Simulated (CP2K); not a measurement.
# CH5AlO (SMILES [CH3][AlH][OH]) at GFN2-xTB

Aim: the energy change on altering one bond length of CH5AlO at GFN2-xTB, from 2 runs. 

The calculation is run with CP2K 2026.2.

1 further run of the same task is left out (set aside as unsound or not needed).

## Step 1: Starting point

CH5AlO has 8 atoms, charge 0, and is taken as a singlet. As SMILES, `[CH3][AlH][OH]`. The coordinates come from a PBE0-D4/def2-TZVP relaxation. This is one conformer, not always the lowest.

Bond lengths: C1–Al2 1.941 Å, Al2–O3 1.701 Å, C1–H4 1.095 Å, C1–H5 1.092 Å, C1–H6 1.095 Å, Al2–H7 1.589 Å, O3–H8 0.956 Å. Angles: C1–Al2–O3 117.6°, C1–Al2–H7 124.2°, O3–Al2–H7 118.3°, Al2–C1–H4 111.0°, Al2–C1–H5 111.9°, Al2–C1–H6 111.2°, Al2–O3–H8 122.5°, H4–C1–H5 107.9°, H4–C1–H6 106.4°, H5–C1–H6 108.2°.

## Step 2: The energy at GFN2-xTB

Contents of molecule.inp:

```
&global
   project molecule
   run_type ENERGY
   print_level MEDIUM
&end global

&force_eval
   method QS
   &dft
      &qs
         method XTB
         eps_default 1.0E-10
         &xtb
            gfn_type TBLITE
            &tblite
               method GFN2
            &end tblite
            check_atomic_charges F
         &end xtb
      &end qs
      &poisson
         periodic NONE
         poisson_solver ANALYTIC
      &end poisson
      &scf
         scf_guess ATOMIC
         eps_scf 1.0E-06
         max_scf 150
         added_mos 4
         &diagonalization
            algorithm STANDARD
         &end diagonalization
         &mixing
            method DIRECT_P_MIXING
            alpha 0.4
         &end mixing
      &end scf
      &print
         &moments
            periodic F
            reference COM
            max_moment 1
         &end moments
         &mo ON
            energies T
            occupation_numbers T
            ndigits 6
            &each
               qs_scf 0
            &end each
            add_last NUMERIC
         &end mo
         &hirshfeld OFF
         &end hirshfeld
      &end print
   &end dft
   &subsys
      &cell
         abc 11.2 12.3 10.2
         periodic NONE
      &end cell
      &coord
         C     -0.777900     0.982200    -0.070900
         Al     0.579700    -0.394200    -0.239900
         O      0.544600    -1.676400     0.876800
         H     -0.325100     1.954500     0.149300
         H     -1.491400     0.755400     0.724300
         H     -1.335700     1.105000    -1.004800
         H      1.716800    -0.394500    -1.350200
         H      1.181200    -2.389100     0.859500
      &end coord
      &topology
         &center_coordinates
         &end center_coordinates
      &end topology
   &end subsys
&end force_eval
```

Launch:

```
$ OMP_NUM_THREADS=1 cp2k.psmp -i molecule.inp > molecule.out 2>&1
```

The log of the run:

```text
CP2K| version string:                                       CP2K version 2026.2
[...]
 GLOBAL| Method name                                                        CP2K
[...]
 GLOBAL| Run type                                                         ENERGY
[...]
                             - Atoms:                                          8
[...]
                             - Spherical basis functions:                     22
[...]
 Number of electrons:                                                         18
[...]
  *** SCF run converged in    16 steps ***
[...]
  Fermi energy:                                                -0.23910062546139
[...]
 TB_DIPOLE| Moment [Debye]          0.05303395      -0.09673182       0.02782635
 TB_DIPOLE| Derivative [a.u.]       0.00000000       0.00000000       0.00000000
[...]
 ENERGY| Total FORCE_EVAL ( QS ) energy [hartree]             -9.871375462321172
[...]
```

Wall time 0.22 s (1 thread of Arm Neoverse V2, shared host).

## Step 3: The distorted shape, same level

Contents of run.inp:

```
&GLOBAL
   PROJECT_NAME run
   RUN_TYPE ENERGY
   PRINT_LEVEL MEDIUM
&END GLOBAL

&FORCE_EVAL
   METHOD QUICKSTEP
   &DFT
      ! Quickstep
      &QS
         METHOD XTB
         EPS_DEFAULT 1.0E-10
         &XTB
            GFN_TYPE TBLITE
            &TBLITE
               METHOD GFN2
            &END TBLITE
            CHECK_ATOMIC_CHARGES F
         &END XTB
      &END QS
      &POISSON
         PERIODIC NONE
         POISSON_SOLVER ANALYTIC
      &END POISSON
      &SCF
         SCF_GUESS ATOMIC
         EPS_SCF 1.0E-06
         MAX_SCF 150
         ADDED_MOS 4
         &DIAGONALIZATION
            ALGORITHM STANDARD
         &END DIAGONALIZATION
         &MIXING
            METHOD DIRECT_P_MIXING
            ALPHA 0.4
         &END MIXING
      &END SCF
      &PRINT
         &MOMENTS
            PERIODIC F
            REFERENCE COM
            MAX_MOMENT 1
         &END MOMENTS
         &MO ON
            ENERGIES T
            OCCUPATION_NUMBERS T
            NDIGITS 6
            &EACH
               QS_SCF 0
            &END EACH
            ADD_LAST NUMERIC
         &END MO
         &HIRSHFELD OFF
         &END HIRSHFELD
      &END PRINT
   &END DFT
   &SUBSYS
      &CELL
         ABC 11.2 12.5 10.2
         PERIODIC NONE
      &END CELL
      &COORD
         C     -0.845830     0.836333    -0.103935
         Al     0.511770    -0.540067    -0.272935
         O      0.476670    -1.822267     0.843765
         H     -0.325100     1.954500     0.149300
         H     -1.559330     0.609533     0.691265
         H     -1.403630     0.959133    -1.037835
         H      1.648870    -0.540367    -1.383235
         H      1.113270    -2.534967     0.826465
      &END COORD
      &TOPOLOGY
         &CENTER_COORDINATES
         &END CENTER_COORDINATES
      &END TOPOLOGY
   &END SUBSYS
&END FORCE_EVAL
```

Launch:

```
$ OMP_NUM_THREADS=1 cp2k.psmp -i run.inp -o run.out
```

The log of the run:

```text
CP2K| version string:                                       CP2K version 2026.2
[...]
 GLOBAL| Method name                                                        CP2K
[...]
 GLOBAL| Run type                                                         ENERGY
[...]
                             - Atoms:                                          8
[...]
                             - Spherical basis functions:                     22
[...]
 Number of electrons:                                                         18
[...]
  *** SCF run converged in    16 steps ***
[...]
  Fermi energy:                                                -0.24072654086740
[...]
 TB_DIPOLE| Moment [Debye]          0.01378399      -0.23251132       0.01672232
 TB_DIPOLE| Derivative [a.u.]       0.00000000       0.00000000       0.00000000
[...]
 ENERGY| Total FORCE_EVAL ( QS ) energy [hartree]             -9.860593943708919
[...]
```

It took 0.22 s on 1 thread of Arm Neoverse V2, shared host.

## Step 4: Summary of results

At GFN2-xTB:

| quantity | value |
| --- | --- |
| first shape: total energy | -9.87138 Eh |
| first shape: dipole moment (from atomic charges alone) | 0.11 D |
| first shape: HOMO energy | -10.31 eV |
| first shape: LUMO energy | -5.61 eV |
| first shape: HOMO–LUMO gap | 4.70 eV |
| first shape: dispersion energy | -6.95 kJ/mol |
| distorted shape: total energy | -9.86059 Eh |
| distorted shape: dipole moment (from atomic charges alone) | 0.23 D |
| distorted shape: HOMO energy | -10.32 eV |
| distorted shape: LUMO energy | -5.65 eV |
| distorted shape: HOMO–LUMO gap | 4.66 eV |
| distorted shape: dispersion energy | -7.01 kJ/mol |
| energy change with the C1–H4 bond stretched from 1.095 to 1.259 Å | 0.293 eV |

What this shows: With the C1–H4 bond stretched from 1.095 to 1.259 Å the energy rises by 0.29 eV (6.8 kcal/mol). The first shape isn't relaxed at this level, so the change isn't measured from a minimum. The dipole (first shape) comes from point charges on the atoms alone, without atomic dipoles, so it is partial. The dipole (distorted shape) comes from point charges on the atoms alone, without atomic dipoles, so it is partial.
